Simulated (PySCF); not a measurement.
# CN⁺ (triplet) with other numerical set-ups

The method stays; parts of the set-up, such as the basis or the Hamiltonian, are changed.

Method: method and basis as typed in the scripts; program: PySCF 2.14.0.

3 further runs of the same task are left out: 3 that didn't finish.

### 1 Where the work starts

CN⁺ (triplet): 2 atoms, charge 1, spin multiplicity 3.

Bond lengths: C1–N2 1.319 Å.

### 2 The run that the others are compared with

File input.py:

```python
from pyscf import gto, scf

mol = gto.M(
    atom='C 0 0 0; N 0 0 1.319',
    basis='jorge-dzp',
    charge=1,
    spin=2,
    verbose=4,
)
mf = scf.ROHF(mol)
mf.kernel()
mf.nuc_grad_method().kernel()
mf.dip_moment()
print('orbital energies (hartree):', mf.mo_energy[..., max(0, mol.nelec[1]-3):mol.nelec[0]+3].round(4))
```

Launch:

```bash
OMP_NUM_THREADS=1 python input.py
```

Its log is not repeated here.

It gives: E(SCF) = -91.725866 Eh, gradient on the second atom 0.1817 Eh/bohr.

The bond length is a typed value, not an optimised one. The dipole of an ion depends on the origin. The triplet is typed in the script; nothing here shows that it is the ground state.

### 3 Density fitting weigend

Run 1 changes density fitting: none → weigend.

input.py: that of step 2 with these lines changed.

```diff
@@ -10,2 +10,3 @@
 mf = scf.ROHF(mol)
+mf = mf.density_fit(auxbasis='weigend')
 mf.kernel()
```

Launch:

```bash
OMP_NUM_THREADS=1 python input.py
```

Log, shortened:

```text
[lines on the frontier levels of each cycle are left out]
PySCF version 2.14.0

[INPUT] verbose = 4
[INPUT] num. atoms = 2
[INPUT] num. electrons = 12
[INPUT] charge = 1
[INPUT] spin (= nelec alpha-beta = 2S) = 2
[INPUT] symmetry False subgroup None
[INPUT] Mole.unit = angstrom
[INPUT] Symbol           X                Y                Z      unit          X                Y                Z       unit  Magmom
[INPUT]  1 C      0.000000000000   0.000000000000   0.000000000000 AA    0.000000000000   0.000000000000   0.000000000000 Bohr   0.0
[INPUT]  2 N      0.000000000000   0.000000000000   1.319000000000 AA    0.000000000000   0.000000000000   2.492548758301 Bohr   0.0

nuclear repulsion = 16.8502220308112
number of shells = 14
number of NR pGTOs = 58
number of NR cGTOs = 30
basis = jorge-dzp
ecp = {}

******** <class 'pyscf.df.df_jk.DFROHF'> ********
method = DFROHF
initial guess = minao
damping factor = 0
level_shift factor = 0
DIIS = <class 'pyscf.scf.diis.CDIIS'>
diis_start_cycle = 1
diis_space = 8
diis_damp = 0
SCF conv_tol = 1e-09
SCF conv_tol_grad = None
SCF max_cycles = 50
direct_scf = False
num. doubly occ = 5  num. singly occ = 2
Set gradient conv threshold to 3.16228e-05
******** <class 'pyscf.df.df.DF'> ********
auxbasis = weigend
init E= -91.8768057408026
cycle= 1 E= -91.6070011354611  delta_E= 0.27  |g|=  0.5  |ddm|= 1.22
cycle= 2 E= -91.7073014898763  delta_E= -0.1  |g|= 0.118  |ddm|= 0.635
cycle= 3 E= -91.7126845392318  delta_E= -0.00538  |g|= 0.0817  |ddm|= 0.144
cycle= 4 E= -91.7149777337839  delta_E= -0.00229  |g|= 0.0269  |ddm|= 0.0469
cycle= 5 E= -91.7173255631675  delta_E= -0.00235  |g|= 0.0355  |ddm|= 0.0754
cycle= 6 E= -91.7198672116196  delta_E= -0.00254  |g|= 0.0276  |ddm|= 0.0788
cycle= 7 E= -91.7232374583124  delta_E= -0.00337  |g|= 0.0138  |ddm|= 0.149
cycle= 8 E= -91.7209492785531  delta_E= 0.00229  |g|= 0.0249  |ddm|= 0.117
cycle= 9 E= -91.7233092630644  delta_E= -0.00236  |g|= 0.0141  |ddm|= 0.102
cycle= 10 E= -91.723710765458  delta_E= -0.000402  |g|= 0.0104  |ddm|= 0.0298
cycle= 11 E= -91.723828599301  delta_E= -0.000118  |g|= 0.00941  |ddm|= 0.0174
cycle= 12 E= -91.7241539597643  delta_E= -0.000325  |g|= 0.00269  |ddm|= 0.0758
cycle= 13 E= -91.7241639687052  delta_E= -1e-05  |g|= 0.00178  |ddm|= 0.0207
cycle= 14 E= -91.7241775400318  delta_E= -1.36e-05  |g|= 0.000239  |ddm|= 0.013
cycle= 15 E= -91.7241777233666  delta_E= -1.83e-07  |g|= 4.88e-05  |ddm|= 0.00203
cycle= 16 E= -91.7241777283918  delta_E= -5.03e-09  |g|= 2.68e-05  |ddm|= 0.000132
cycle= 17 E= -91.7241777298296  delta_E= -1.44e-09  |g|= 9.81e-06  |ddm|= 0.000204
cycle= 18 E= -91.7241777301135  delta_E= -2.84e-10  |g|= 9e-07  |ddm|= 5.43e-05
Extra cycle  E= -91.7241777301146  delta_E= -1.08e-12  |g|= 1e-06  |ddm|= 2.34e-06
converged SCF energy = -91.7241777301146

******** <class 'pyscf.df.grad.rohf.Gradients'> for <class 'pyscf.df.df_jk.DFROHF'> ********
unit = Eh/Bohr
--------------- DFROHF gradients ---------------
         x                y                z
0 C    -0.0000000000    -0.0000000000    -0.1815330499
1 N    -0.0000000000    -0.0000000000     0.1815330499
----------------------------------------------

WARN: System has nonzero charge 1; the dipole moment is origin-dependent.
Location of origin: [0. 0. 0.]

Dipole moment(X, Y, Z, Debye):  0.00000,  0.00000,  0.74766
orbital energies (hartree): [-1.5842 -1.0232 -0.862  -0.7044 -0.6448 -0.2403 -0.2091  0.0434]
```

Run time: 0.97 s. Hardware: 1 thread of Arm Neoverse V1, shared host; peak memory 0.14 GiB.

Outcome: E(SCF) = -91.724178 Eh (+0.0459 eV from the base), gradient on the second atom 0.1815 Eh/bohr.

The weigend set is made for the Coulomb term alone, and here it fits exchange too.

### 4 6-31g*

Run 2 changes basis set: jorge-dzp → 6-31g*.

input.py: that of step 2 with these lines changed.

```diff
@@ -4,3 +4,3 @@
     atom='C 0 0 0; N 0 0 1.319',
-    basis='jorge-dzp',
+    basis='6-31g*',
     charge=1,
```

Launch:

```bash
OMP_NUM_THREADS=1 python input.py
```

Log, shortened:

```text
[lines on the frontier levels of each cycle are left out]
[... 14 set-up lines left out, the same as in an earlier log ...]
number of shells = 12
number of NR pGTOs = 54
number of NR cGTOs = 28
basis = 6-31g*
[... 2 set-up lines left out, the same as in an earlier log ...]
******** <class 'pyscf.scf.rohf.ROHF'> ********
method = ROHF
[... 10 set-up lines left out, the same as in an earlier log ...]
direct_scf = True
direct_scf_tol = 1e-13
[... 2 set-up lines left out, the same as in an earlier log ...]
init E= -91.8585966955235
cycle= 1 E= -91.6060766258469  delta_E= 0.253  |g|= 0.485  |ddm|= 1.15
cycle= 2 E= -91.694647936323  delta_E= -0.0886  |g|= 0.103  |ddm|= 0.51
cycle= 3 E= -91.6994841778441  delta_E= -0.00484  |g|= 0.0747  |ddm|= 0.115
cycle= 4 E= -91.7014197086169  delta_E= -0.00194  |g|= 0.0286  |ddm|= 0.0397
cycle= 5 E= -91.703840614744  delta_E= -0.00242  |g|= 0.0356  |ddm|= 0.0731
cycle= 6 E= -91.7063377303441  delta_E= -0.0025  |g|= 0.0277  |ddm|= 0.0753
cycle= 7 E= -91.7094574789453  delta_E= -0.00312  |g|= 0.0139  |ddm|= 0.127
cycle= 8 E= -91.7090773912735  delta_E= 0.00038  |g|= 0.0182  |ddm|= 0.048
cycle= 9 E= -91.7097144794731  delta_E= -0.000637  |g|= 0.0134  |ddm|= 0.0326
cycle= 10 E= -91.7100543650281  delta_E= -0.00034  |g|= 0.0106  |ddm|= 0.0249
cycle= 11 E= -91.7102888108059  delta_E= -0.000234  |g|= 0.00769  |ddm|= 0.0236
cycle= 12 E= -91.7104775774886  delta_E= -0.000189  |g|= 0.00424  |ddm|= 0.0667
cycle= 13 E= -91.7104931678382  delta_E= -1.56e-05  |g|= 0.00231  |ddm|= 0.0271
cycle= 14 E= -91.7105104473943  delta_E= -1.73e-05  |g|= 0.000353  |ddm|= 0.0149
cycle= 15 E= -91.7105107548334  delta_E= -3.07e-07  |g|= 6.11e-05  |ddm|= 0.00174
cycle= 16 E= -91.710510765484  delta_E= -1.07e-08  |g|= 4.38e-05  |ddm|= 0.00063
cycle= 17 E= -91.7105107707559  delta_E= -5.27e-09  |g|= 3.75e-06  |ddm|= 0.000226
cycle= 18 E= -91.7105107707896  delta_E= -3.37e-11  |g|= 8.5e-07  |ddm|= 1.16e-05
Extra cycle  E= -91.7105107707912  delta_E= -1.53e-12  |g|= 4.88e-07  |ddm|= 2.08e-06
converged SCF energy = -91.7105107707912

******** <class 'pyscf.grad.rohf.Gradients'> for <class 'pyscf.scf.rohf.ROHF'> ********
unit = Eh/Bohr
--------------- ROHF gradients ---------------
         x                y                z
0 C     0.0000000000     0.0000000000    -0.1863794820
1 N    -0.0000000000    -0.0000000000     0.1863794820
----------------------------------------------

WARN: System has nonzero charge 1; the dipole moment is origin-dependent.
Location of origin: [0. 0. 0.]

Dipole moment(X, Y, Z, Debye): -0.00000,  0.00000,  0.72729
orbital energies (hartree): [-1.5878 -1.025  -0.8631 -0.7064 -0.6466 -0.2399 -0.2081  0.1117]
```

Run time: 0.91 s. Hardware: 1 thread of Arm Neoverse V1, shared host.

Result: E(SCF) = -91.710511 Eh (+0.4178 eV from the base), gradient on the second atom 0.1864 Eh/bohr.

### 5 Cc-pvdz

Run 3 changes basis set: jorge-dzp → cc-pvdz.

input.py: that of step 2 with these lines changed.

```diff
@@ -4,3 +4,3 @@
     atom='C 0 0 0; N 0 0 1.319',
-    basis='jorge-dzp',
+    basis='cc-pvdz',
     charge=1,
```

Launch:

```bash
OMP_NUM_THREADS=1 python input.py
```

Log, shortened:

```text
[lines on the frontier levels of each cycle are left out]
[... 14 set-up lines left out, the same as in an earlier log ...]
number of shells = 10
number of NR pGTOs = 52
[... 1 set-up line left out, the same as in an earlier log ...]
basis = cc-pvdz
[... 18 set-up lines left out, the same as in an earlier log ...]
init E= -91.8687052634621
cycle= 1 E= -91.6121378647157  delta_E= 0.257  |g|= 0.492  |ddm|= 1.12
cycle= 2 E= -91.7041568929192  delta_E= -0.092  |g|= 0.108  |ddm|= 0.518
cycle= 3 E= -91.7091016030444  delta_E= -0.00494  |g|= 0.0846  |ddm|= 0.122
cycle= 4 E= -91.7114038191508  delta_E= -0.0023  |g|= 0.0301  |ddm|= 0.0386
cycle= 5 E= -91.7137787528457  delta_E= -0.00237  |g|= 0.0353  |ddm|= 0.0659
cycle= 6 E= -91.7163711196596  delta_E= -0.00259  |g|= 0.0271  |ddm|= 0.072
cycle= 7 E= -91.7194208647623  delta_E= -0.00305  |g|= 0.0138  |ddm|= 0.117
cycle= 8 E= -91.7185334758996  delta_E= 0.000887  |g|= 0.0206  |ddm|= 0.057
cycle= 9 E= -91.7196366393943  delta_E= -0.0011  |g|= 0.0135  |ddm|= 0.0487
cycle= 10 E= -91.719993237128  delta_E= -0.000357  |g|= 0.0102  |ddm|= 0.0244
cycle= 11 E= -91.7201915236218  delta_E= -0.000198  |g|= 0.00782  |ddm|= 0.0203
cycle= 12 E= -91.7203863641963  delta_E= -0.000195  |g|= 0.00377  |ddm|= 0.0614
cycle= 13 E= -91.7204037996447  delta_E= -1.74e-05  |g|= 0.00183  |ddm|= 0.0223
cycle= 14 E= -91.7204159294121  delta_E= -1.21e-05  |g|= 0.000203  |ddm|= 0.0115
cycle= 15 E= -91.7204160228607  delta_E= -9.34e-08  |g|= 7.2e-05  |ddm|= 0.00104
cycle= 16 E= -91.7204160354857  delta_E= -1.26e-08  |g|= 3.89e-05  |ddm|= 0.000548
cycle= 17 E= -91.720416039757  delta_E= -4.27e-09  |g|= 3.88e-06  |ddm|= 0.000199
cycle= 18 E= -91.7204160398003  delta_E= -4.34e-11  |g|= 2.97e-07  |ddm|= 1.49e-05
Extra cycle  E= -91.7204160398006  delta_E= -2.13e-13  |g|= 2.49e-07  |ddm|= 7.33e-07
converged SCF energy = -91.7204160398006

******** <class 'pyscf.grad.rohf.Gradients'> for <class 'pyscf.scf.rohf.ROHF'> ********
unit = Eh/Bohr
--------------- ROHF gradients ---------------
         x                y                z
0 C    -0.0000000000     0.0000000000    -0.1820728466
1 N     0.0000000000    -0.0000000000     0.1820728466
----------------------------------------------

WARN: System has nonzero charge 1; the dipole moment is origin-dependent.
Location of origin: [0. 0. 0.]

Dipole moment(X, Y, Z, Debye):  0.00000,  0.00000,  0.71971
orbital energies (hartree): [-1.5876 -1.0252 -0.8624 -0.706  -0.6462 -0.239  -0.2077  0.084 ]
```

Run time: 0.91 s. Hardware: 1 thread of Arm Neoverse V1, shared host.

Result: E(SCF) = -91.720416 Eh (+0.1483 eV from the base), gradient on the second atom 0.1821 Eh/bohr.

### 6 Spin-free X2C on

Run 4 changes spin-free X2C: off → on.

input.py: that of step 2 with these lines changed.

```diff
@@ -10,2 +10,3 @@
 mf = scf.ROHF(mol)
+mf = mf.sfx2c1e()
 mf.kernel()
```

Launch:

```bash
OMP_NUM_THREADS=1 python input.py
```

Log, shortened:

```text
[lines on the frontier levels of each cycle are left out]
[... 20 set-up lines left out, the same as in an earlier log ...]
******** <class 'pyscf.x2c.sfx2c1e.sfX2C1eROHF'> ********
method = sfX2C1eROHF
[... 14 set-up lines left out, the same as in an earlier log ...]
******** <class 'pyscf.x2c.sfx2c1e.SpinFreeX2CHelper'> ********
approx = 1e
xuncontract = 1
[... 1 set-up line left out, the same as in an earlier log ...]
init E= -91.9221702664193
cycle= 1 E= -91.651976838411  delta_E= 0.27  |g|=  0.5  |ddm|= 1.22
cycle= 2 E= -91.7516810164901  delta_E= -0.0997  |g|= 0.12  |ddm|= 0.634
cycle= 3 E= -91.7569771883421  delta_E= -0.0053  |g|= 0.0859  |ddm|= 0.147
cycle= 4 E= -91.759426775469  delta_E= -0.00245  |g|= 0.027  |ddm|= 0.0483
cycle= 5 E= -91.7617101949525  delta_E= -0.00228  |g|= 0.0351  |ddm|= 0.0741
cycle= 6 E= -91.7641915282585  delta_E= -0.00248  |g|= 0.0275  |ddm|= 0.0778
cycle= 7 E= -91.7675679740594  delta_E= -0.00338  |g|= 0.0139  |ddm|= 0.151
cycle= 8 E= -91.7651262618445  delta_E= 0.00244  |g|= 0.0251  |ddm|= 0.122
cycle= 9 E= -91.7676726924252  delta_E= -0.00255  |g|= 0.014  |ddm|= 0.11
cycle= 10 E= -91.7680655429046  delta_E= -0.000393  |g|= 0.0102  |ddm|= 0.0299
cycle= 11 E= -91.7681668450177  delta_E= -0.000101  |g|= 0.00933  |ddm|= 0.0164
cycle= 12 E= -91.7684903252749  delta_E= -0.000323  |g|= 0.00208  |ddm|= 0.071
cycle= 13 E= -91.7684947256434  delta_E= -4.4e-06  |g|= 0.00177  |ddm|= 0.0179
cycle= 14 E= -91.7685082862906  delta_E= -1.36e-05  |g|= 0.000277  |ddm|= 0.0129
cycle= 15 E= -91.7685085187303  delta_E= -2.32e-07  |g|= 5.1e-05  |ddm|= 0.00223
cycle= 16 E= -91.768508523945  delta_E= -5.21e-09  |g|= 3.12e-05  |ddm|= 0.00013
cycle= 17 E= -91.7685085259451  delta_E= -2e-09  |g|= 9.53e-06  |ddm|= 0.000227
cycle= 18 E= -91.7685085262336  delta_E= -2.89e-10  |g|= 8.28e-07  |ddm|= 5.6e-05
Extra cycle  E= -91.7685085262344  delta_E= -7.39e-13  |g|= 9.47e-07  |ddm|= 2.08e-06
converged SCF energy = -91.7685085262344

******** <class 'pyscf.grad.rohf.Gradients'> for <class 'pyscf.x2c.sfx2c1e.sfX2C1eROHF'> ********
unit = Eh/Bohr
--------------- sfX2C1eROHF gradients ---------------
         x                y                z
0 C     0.0000000000    -0.0000000000    -0.1812601434
1 N    -0.0000000000     0.0000000000     0.1812601434
----------------------------------------------
Dipole moment(X, Y, Z, Debye): -0.00000, -0.00000,  0.74846
orbital energies (hartree): [-1.5847 -1.0238 -0.8619 -0.7044 -0.6448 -0.2404 -0.2092  0.0433]
```

Run time: 1.1 s. Hardware: 1 thread of Arm Neoverse V1, shared host.

Outcome: E(SCF) = -91.768509 Eh (-1.1604 eV from the base), gradient on the second atom 0.1813 Eh/bohr.

### 7 Ano-rcc-vdzp (X2C on)

Run 5 changes basis set: jorge-dzp → ano-rcc-vdzp; spin-free X2C: off → on.

input.py: that of step 2 with these lines changed.

```diff
@@ -4,3 +4,3 @@
     atom='C 0 0 0; N 0 0 1.319',
-    basis='jorge-dzp',
+    basis='ano-rcc-vdzp',
     charge=1,
@@ -10,2 +10,3 @@
 mf = scf.ROHF(mol)
+mf = mf.sfx2c1e()
 mf.kernel()
```

Launch:

```bash
OMP_NUM_THREADS=1 python input.py
```

Log, shortened:

```text
[lines on the frontier levels of each cycle are left out]
[... 14 set-up lines left out, the same as in an earlier log ...]
number of shells = 6
number of NR pGTOs = 122
[... 1 set-up line left out, the same as in an earlier log ...]
basis = ano-rcc-vdzp
[... 22 set-up lines left out, the same as in an earlier log ...]
init E= -91.9335281478776
cycle= 1 E= -91.6648230531667  delta_E= 0.269  |g|= 0.498  |ddm|= 1.61
cycle= 2 E= -91.7656470536578  delta_E= -0.101  |g|= 0.109  |ddm|= 0.511
cycle= 3 E= -91.7714460627004  delta_E= -0.0058  |g|= 0.0741  |ddm|= 0.164
cycle= 4 E= -91.7734257876015  delta_E= -0.00198  |g|= 0.0292  |ddm|= 0.0451
cycle= 5 E= -91.7760339186169  delta_E= -0.00261  |g|= 0.0371  |ddm|= 0.103
cycle= 6 E= -91.7788795373175  delta_E= -0.00285  |g|= 0.0279  |ddm|= 0.111
cycle= 7 E= -91.7820057369061  delta_E= -0.00313  |g|= 0.0137  |ddm|= 0.177
cycle= 8 E= -91.7809377883566  delta_E= 0.00107  |g|= 0.0208  |ddm|= 0.0897
cycle= 9 E= -91.7821533202306  delta_E= -0.00122  |g|= 0.013  |ddm|= 0.0782
cycle= 10 E= -91.7825459540093  delta_E= -0.000393  |g|= 0.00929  |ddm|= 0.0411
cycle= 11 E= -91.7827024880017  delta_E= -0.000157  |g|= 0.00755  |ddm|= 0.026
cycle= 12 E= -91.7828991152211  delta_E= -0.000197  |g|= 0.0036  |ddm|= 0.0885
cycle= 13 E= -91.7829169970955  delta_E= -1.79e-05  |g|= 0.00165  |ddm|= 0.0306
cycle= 14 E= -91.7829276633179  delta_E= -1.07e-05  |g|= 0.000129  |ddm|= 0.0156
cycle= 15 E= -91.7829277117461  delta_E= -4.84e-08  |g|= 4.27e-05  |ddm|= 0.00109
cycle= 16 E= -91.782927714314  delta_E= -2.57e-09  |g|= 3.48e-05  |ddm|= 0.000564
cycle= 17 E= -91.782927717628  delta_E= -3.31e-09  |g|= 3.21e-06  |ddm|= 0.00026
cycle= 18 E= -91.7829277176615  delta_E= -3.36e-11  |g|= 2.11e-07  |ddm|= 2.17e-05
Extra cycle  E= -91.7829277176615  delta_E= 1.42e-14  |g|= 1.3e-07  |ddm|= 2.62e-07
converged SCF energy = -91.7829277176615

******** <class 'pyscf.grad.rohf.Gradients'> for <class 'pyscf.x2c.sfx2c1e.sfX2C1eROHF'> ********
unit = Eh/Bohr
--------------- sfX2C1eROHF gradients ---------------
         x                y                z
0 C     0.0000000000    -0.0000000000    -0.1879701860
1 N    -0.0000000000     0.0000000000     0.1879701860
----------------------------------------------
Dipole moment(X, Y, Z, Debye):  0.00000,  0.00000,  0.72031
orbital energies (hartree): [-1.585  -1.026  -0.8621 -0.7065 -0.6454 -0.2384 -0.2076  0.0866]
```

Wall time 3.5 s (1 thread of Arm Neoverse V1, shared host).

Outcome: E(SCF) = -91.782928 Eh, gradient on the second atom 0.1880 Eh/bohr.

### 8 Comparison

```
                    run  E(SCF) (hartree)  from base (eV)  cycles  functions
                   base        -91.725866               0      18         30
density fitting weigend        -91.724178         +0.0459      18         30
                 6-31g*        -91.710511         +0.4178      18         28
                cc-pvdz        -91.720416         +0.1483      18         28
       spin-free X2C on        -91.768509         -1.1604      18         30
  ano-rcc-vdzp (X2C on)        -91.782928  not comparable      18         28
```

Wall time on 1 thread of Arm Neoverse V1, shared host, start-up included: base 1.1 s; density fitting weigend 0.97 s; 6-31g* 0.91 s; cc-pvdz 0.91 s; spin-free X2C on 1.1 s; ano-rcc-vdzp (X2C on) 3.5 s.

**Reading.** Of the runs whose energies can be compared, “spin-free X2C on” moves the SCF energy most (-1.160 eV). 6-31g* (28 functions) gives an energy 0.42 eV higher than jorge-dzp (30). cc-pvdz (28 functions) gives an energy 0.15 eV higher than jorge-dzp (30). Scalar relativity lowers the total energy by 1.16 eV, nearly all of it in the inner shells; a basis contracted without relativity catches only part of it. The dearest run is “ano-rcc-vdzp (X2C on)”, at 3.5 s against 1.1 s.
